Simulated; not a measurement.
# How the work function of the (11-20) face (one termination) of wurtzite InN moves with the method

No measured value is used here.

```json
[
 {"level (code)": "PBE", "value (eV)": "5.13"},
 {"level (code)": "PBEsol", "value (eV)": "(withheld)"},
 {"level (code)": "r²SCAN", "value (eV)": "5.15"}
]
```

Question: Fill in the missing entries.

Answer: 
- PBEsol, value (eV): 5.20

Computed faces are unreconstructed, on relaxed slabs about 12.5 Å thick. The work function runs from the Fermi level to the vacuum. In a thin semiconductor slab it depends on the thickness and on where in the gap the Fermi level is put, so differences this small needn't come from the functional alone. Each level is taken at its own relaxed cell. The program's density-functional and Hartree–Fock values are scalar-relativistic unless marked +SOC, with PAW data made under PBE.
